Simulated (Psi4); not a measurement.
# C3H6O (propionaldehyde): B3LYP/6-31G(d) (Cartesian functions)

What is the vertical ionisation energy of C3H6O (propionaldehyde) at B3LYP/6-31G* (Cartesian functions)? 

Program for the calculation: Psi4 1.11.

2 further runs of the same task are left out: 2 set aside as unsound or not needed. Runs told in other sessions of the task aren't counted.

## 1. The structure to begin with

C3H6O has 10 atoms, charge 0, and is taken as a singlet. As SMILES, `CCC=O`. The coordinates come from a PBE0-D4/def2-TZVP relaxation. This is one conformer, not always the lowest.

Bond lengths: C1–C2 1.524 Å, C2–C3 1.499 Å, C3–O4 1.200 Å, C1–H5 1.091 Å, C1–H6 1.093 Å, C1–H7 1.092 Å, C2–H8 1.091 Å, C2–H9 1.098 Å, C3–H10 1.115 Å. Some angles: C1–C2–C3 111.5°, C2–C3–O4 125.2°, C1–C2–H8 112.1°, C1–C2–H9 109.4°, C3–C2–H8 108.7°, C3–C2–H9 106.9°, C2–C1–H5 110.8°, C2–C1–H6 111.3°, C2–C1–H7 111.1°, C2–C3–H10 114.5°.

## 2. The energy at B3LYP/6-31G(d) (Cartesian functions)

input.json reads:

```json
{
  "schema_name": "qcschema_input",
  "schema_version": 1,
  "molecule": {
    "schema_name": "qcschema_molecule",
    "schema_version": 2,
    "symbols": ["C", "C", "C", "O", "H", "H", "H", "H", "H", "H"],
    "geometry": [-1.33735918, 1.04182491, 1.38804163, 0.01887836, -1.15522737, 0.11207966, 1.70950294, -0.26108456, -1.97720155, 1.65702525, -1.01451837, -4.11480305, -2.44003327, 0.38410573, 3.00086619, 0.00487549, 2.45201413, 2.07881212, -2.6253965, 1.98132115, 0.07770554, -1.30007488, -2.54485638, -0.65184213, 1.22854875, -2.11518935, 1.4972678, 3.08407083, 1.23157231, -1.41090732],
    "molecular_charge": 0,
    "molecular_multiplicity": 1,
    "fix_symmetry": "c1",
    "fix_com": true,
    "fix_orientation": true
  },
  "driver": "energy",
  "model": {
    "method": "b3lyp",
    "basis": "6-31G*"
  },
  "keywords": {
    "reference": "rks",
    "puream": false,
    "e_convergence": 1e-09,
    "d_convergence": 1e-08,
    "scf_type": "pk",
    "dft_radial_points": 99,
    "dft_spherical_points": 590,
    "scf_properties": ["MAYER_INDICES", "DIPOLE", "MULLIKEN_CHARGES"]
  }
}
```

The run is started by

```bash
$ psi4 --qcschema input.json -n 1 --memory 2200MB
```

stdout:

```text
Psi4 1.11 release

   => Loading Basis Set <=

    Name: 6-31G*
    Role: ORBITAL
    Keyword: BASIS

         ---------------------------------------------------------
                                   SCF
                              RKS Reference
                        1 Threads,   2098 MiB Core
         ---------------------------------------------------------

  ==> Geometry <==

    Molecular point group: c1
    Full point group: C1

    Geometry (in Bohr), charge = 0, multiplicity = 1:

       Center              X                  Y                   Z               Mass
    ------------   -----------------  -----------------  -----------------  -----------------
         C           -1.337359180000     1.041824910000     1.388041630000    12.000000000000
         C            0.018878360000    -1.155227370000     0.112079660000    12.000000000000
         C            1.709502940000    -0.261084560000    -1.977201550000    12.000000000000
         O            1.657025250000    -1.014518370000    -4.114803050000    15.994914619570
         H           -2.440033270000     0.384105730000     3.000866190000     1.007825032230
         H            0.004875490000     2.452014130000     2.078812120000     1.007825032230
         H           -2.625396500000     1.981321150000     0.077705540000     1.007825032230
         H           -1.300074880000    -2.544856380000    -0.651842130000     1.007825032230
         H            1.228548750000    -2.115189350000     1.497267800000     1.007825032230
         H            3.084070830000     1.231572310000    -1.410907320000     1.007825032230

  Running in c1 symmetry.

  Rotational constants: A =      0.86224  B =      0.11760  C =      0.11421 [cm^-1]
  Rotational constants: A =  25849.29753  B =   3525.62294  C =   3424.06850 [MHz]
  Nuclear repulsion =  117.065189277501304

  Charge       = 0
  Multiplicity = 1
  Electrons    = 32
  Nalpha       = 16
  Nbeta        = 16

  ==> Algorithm <==

  SCF Algorithm Type is PK.
  DIIS enabled.
  MOM disabled.
  Fractional occupation disabled.
  Guess Type is SAD.
  Energy threshold   = 1.00e-09
  Density threshold  = 1.00e-08
  Integral threshold = 1.00e-12

  ==> Primary Basis <==

  Basis Set: 6-31G*
    Blend: 6-31G*
    Number of shells: 36
    Number of basis functions: 72
    Number of Cartesian functions: 72
    Spherical Harmonics?: false
    Max angular momentum: 2

  ==> DFT Potential <==

   => LibXC <=

    Version 7.1.2

   => Composite Functional: B3LYP <=

    B3LYP Hyb-GGA Exchange-Correlation Functional

    Deriv               =              1
    GGA                 =           TRUE
    Meta                =          FALSE

    Exchange Hybrid     =           TRUE
    MP2 Hybrid          =          FALSE

   => Exchange Functionals <=

    0.0800   Slater exchange
    0.7200         Becke 88

   => Exact (HF) Exchange <=

    0.2000               HF

   => Correlation Functionals <=

    0.1900   Vosko, Wilk & Nusair (VWN5_RPA)
    0.8100   Lee, Yang & Parr

   => LibXC Density Thresholds  <==

    XC_HYB_GGA_XC_B3LYP:  1.00E-15

   => Molecular Quadrature <=

    Radial Scheme          =       TREUTLER
    Pruning Scheme         =           NONE
    Nuclear Scheme         =       TREUTLER

    Blocking Scheme        =         OCTREE
    BS radius alpha        =              1
    Pruning alpha          =              1
    Radial Points          =             99
    Spherical Points       =            590
    Total Points           =         547916
    Total Blocks           =           3907
    Max Points             =            256
    Max Functions          =             71
    Weights Tolerance      =       1.00E-15

  ==> Integral Setup <==

  Using in-core PK algorithm.
   Calculation information:
      Number of atoms:                  10
      Number of AO shells:              36
      Number of primitives:             84
      Number of atomic orbitals:        72
      Number of basis functions:        72

      Integral cutoff                 1.00e-12
      Number of threads:                 1

  Performing in-core PK
  Using 6909012 doubles for integral storage.
  We computed 212550 shell quartets total.
  Whereas there are 222111 unique shell quartets.

  ==> DiskJK: Disk-Based J/K Matrices <==

    J tasked:                  Yes
    K tasked:                  Yes
    wK tasked:                  No
    Memory [MiB]:              565
    Schwarz Cutoff:          1E-12

  Cached 100.0% of DFT collocation blocks in 0.984 [GiB].

  Minimum eigenvalue in the overlap matrix is 4.8891936426E-03.
  Reciprocal condition number of the overlap matrix is 7.0825338421E-04.
    Using symmetric orthogonalization.

  ==> Pre-Iterations <==

  SCF Guess: Superposition of Atomic Densities via on-the-fly atomic UHF (no occupation information).

   -------------------------
    Irrep   Nso     Nmo
   -------------------------
     A         72      72
   -------------------------
    Total      72      72
   -------------------------

  ==> Iterations <==

                        Total Energy        Delta E     RMS |[F,P]|

   @RKS iter SAD:  -192.53101055285589   -1.92531e+02   0.00000e+00
   @RKS iter   1:  -192.85877564858563   -3.27765e-01   1.06789e-02 DIIS/ADIIS
   @RKS iter   2:  -192.66520273830878    1.93573e-01   1.42468e-02 DIIS/ADIIS
   @RKS iter   3:  -193.11845498362757   -4.53252e-01   3.33955e-03 DIIS/ADIIS
   @RKS iter   4:  -193.14153766346138   -2.30827e-02   8.16279e-04 DIIS/ADIIS
   @RKS iter   5:  -193.14289223055840   -1.35457e-03   1.54248e-04 DIIS/ADIIS
   @RKS iter   6:  -193.14294818995572   -5.59594e-05   3.90257e-05 DIIS
   @RKS iter   7:  -193.14295177473792   -3.58478e-06   7.00221e-06 DIIS
   @RKS iter   8:  -193.14295188147995   -1.06742e-07   1.38640e-06 DIIS
   @RKS iter   9:  -193.14295188603154   -4.55159e-09   2.64172e-07 DIIS
   @RKS iter  10:  -193.14295188617709   -1.45548e-10   1.20764e-07 DIIS
   @RKS iter  11:  -193.14295188621429   -3.72040e-11   1.70006e-08 DIIS
   @RKS iter  12:  -193.14295188621523   -9.37916e-13   1.65648e-09 DIIS
  Energy and wave function converged.

  ==> Post-Iterations <==

   Electrons on quadrature grid:
      Ntotal   =   31.9999983986 ; deviation = -1.601e-06

    Orbital Energies [Eh]
    ---------------------

    Doubly Occupied:

       1A    -19.147776     2A    -10.274234     3A    -10.197889
       4A    -10.193369     5A     -1.050220     6A     -0.793828
       7A     -0.663012     8A     -0.575877     9A     -0.483058
      10A     -0.452764    11A     -0.441936    12A     -0.408202
      13A     -0.385259    14A     -0.368553    15A     -0.354450
      16A     -0.250466

    Virtual:

      17A     -0.018766    18A      0.100043    19A      0.125089
      20A      0.137958    21A      0.159106    22A      0.162829
      23A      0.173266    24A      0.215487    25A      0.279940
      26A      0.301257    27A      0.506820    28A      0.521840
      29A      0.547940    30A      0.564493    31A      0.608152
      32A      0.657271    33A      0.685122    34A      0.716598
      35A      0.742602    36A      0.822903    37A      0.844974
      38A      0.868336    39A      0.882004    40A      0.892731
      41A      0.929907    42A      0.953232    43A      1.002008
      44A      1.015873    45A      1.087136    46A      1.209980
      47A      1.389232    48A      1.419512    49A      1.508368
      50A      1.584571    51A      1.601444    52A      1.724167
      53A      1.804403    54A      1.821877    55A      1.892758
      56A      1.930262    57A      1.956895    58A      2.077023
      59A      2.141494    60A      2.204443    61A      2.301761
      62A      2.322140    63A      2.402274    64A      2.572834
      65A      2.583628    66A      2.638942    67A      2.884866
      68A      2.969102    69A      3.847416    70A      4.102527
      71A      4.225063    72A      4.454076

    Final Occupation by Irrep:
              A
    DOCC [    16 ]
    NA   [    16 ]
    NB   [    16 ]

  @RKS Final Energy:  -193.14295188621523

   => Energetics <=

    Nuclear Repulsion Energy =            117.0651892775013039
    One-Electron Energy =                -492.5786350722560201
    Two-Electron Energy =                 204.2913360324103849
    DFT Exchange-Correlation Energy =     -21.9208421238708979
    Empirical Dispersion Energy =           0.0000000000000000
    VV10 Nonlocal Energy =                  0.0000000000000000
    Total Energy =                       -193.1429518862152293

Computation Completed

Properties will be evaluated at   0.000000,   0.000000,   0.000000 [a0]

Properties computed using the SCF density matrix

 Multipole Moments:

 ------------------------------------------------------------------------------------
     Multipole            Electronic (a.u.)      Nuclear  (a.u.)        Total (a.u.)
 ------------------------------------------------------------------------------------

 L = 1.  Multiply by 2.5417464519 to convert [e a0] to [Debye]
 Dipole X            :        -13.7205033           13.5543251           -0.1661781
 Dipole Y            :          9.2014925           -8.9741015            0.2273910
 Dipole Z            :         32.2150355          -31.1890038            1.0260317
 Magnitude           :                                                    1.0639844

 ------------------------------------------------------------------------------------
  Mulliken Charges: (a.u.)
   Center  Symbol    Alpha    Beta     Spin     Total
       1     C     3.23033  3.23033  0.00000 -0.46067
       2     C     3.16244  3.16244  0.00000 -0.32487
       3     C     2.86838  2.86838  0.00000  0.26324
       4     O     4.18861  4.18861  0.00000 -0.37723
       5     H     0.41908  0.41908  0.00000  0.16184
       6     H     0.42316  0.42316  0.00000  0.15369
       7     H     0.41799  0.41799  0.00000  0.16402
       8     H     0.41624  0.41624  0.00000  0.16751
       9     H     0.41963  0.41963  0.00000  0.16074
      10     H     0.45414  0.45414  0.00000  0.09173

   Total alpha = 16.00000, Total beta = 16.00000, Total charge =  0.00000

  Mayer Bond Indices:

  Irrep: 1 Size: 10 x 10

                 1                   2                   3                   4                   5

    1     0.00000000000000     0.99535284852746     0.00488027601402     0.01676739650677     0.94885577178088
    2     0.99535284852746     0.00000000000000     0.95495555489710     0.00840188562599    -0.00716755917962
    3     0.00488027601402     0.95495555489710     0.00000000000000     1.98364069536247     0.00652006929169
    4     0.01676739650677     0.00840188562599     1.98364069536247     0.00000000000000     0.00330484769237
    5     0.94885577178088    -0.00716755917962     0.00652006929169     0.00330484769237     0.00000000000000
    6     0.94770123187289    -0.00833343236034     0.00096504822951     0.00082457237674    -0.01108552256920
    7     0.94945298792315    -0.01004800347838     0.00027799185628     0.00215025611154    -0.01105186095935
    8    -0.00944650290317     0.93138907495863    -0.00864826936003     0.01214388873257     0.00006155652363
    9    -0.01169410017644     0.92109381273156    -0.00062200621742     0.02032124672466     0.00050795654880
   10     0.00106318365880    -0.00698842611682     0.88084574521621     0.03508235274904     0.00037973374222

                 6                   7                   8                   9                  10

    1     0.94770123187289     0.94945298792315    -0.00944650290317    -0.01169410017644     0.00106318365880
    2    -0.00833343236034    -0.01004800347838     0.93138907495863     0.92109381273156    -0.00698842611682
    3     0.00096504822951     0.00027799185628    -0.00864826936003    -0.00062200621742     0.88084574521621
    4     0.00082457237674     0.00215025611154     0.01214388873257     0.02032124672466     0.03508235274904
    5    -0.01108552256920    -0.01105186095935     0.00006155652363     0.00050795654880     0.00037973374222
    6     0.00000000000000    -0.01118025318534     0.00903145366125    -0.00019563065270     0.00475044564177
    7    -0.01118025318534     0.00000000000000     0.00003949833667     0.00838526113560     0.00018849712662
    8     0.00903145366125     0.00003949833667     0.00000000000000    -0.01194195821019     0.01267803615521
    9    -0.00019563065270     0.00838526113560    -0.01194195821019     0.00000000000000     0.00054644854210
   10     0.00475044564177     0.00018849712662     0.01267803615521     0.00054644854210     0.00000000000000

  Atomic Valences:

 #  #
 Irrep: 1
      1:    3.842933093204366
      2:    3.778655755605591
      3:    3.822815105289826
      4:    2.082637141882147
      5:    0.930324992871410
      6:    0.932477913014588
      7:    0.928214374866795
      8:    0.935306777894552
      9:    0.926401030425982
     10:    0.928546016715160

	total time  =         11 seconds =       0.18 minutes

    Psi4 run time: 0:00:11.09
```

The result, in JSON:

```text
{
 "driver": "energy",
 "model": {
  "method": "b3lyp",
  "basis": "6-31G*"
 },
 "success": true,
 "return_result": -193.14295188621523,
 "properties": {
  "calcinfo_nbasis": 72,
  "calcinfo_nmo": 72,
  "calcinfo_nalpha": 16,
  "calcinfo_nbeta": 16,
  "calcinfo_natom": 10,
  "nuclear_repulsion_energy": 117.0651892775013,
  "return_energy": -193.14295188621523,
  "scf_one_electron_energy": -492.578635072256,
  "scf_two_electron_energy": 204.29133603241038,
  "scf_xc_energy": -21.920842123870898,
  "scf_dipole_moment": [-0.16617813773805068, 0.22739103806391192, 1.0260316976855925],
  "scf_total_energy": -193.14295188621523,
  "scf_iterations": 12
 }
}
```

Wall time 12 s (1 thread of Intel Xeon 6975P-C (Granite Rapids), shared host); peak memory 1.3 GiB.

(Continued in part 2 of 2.)
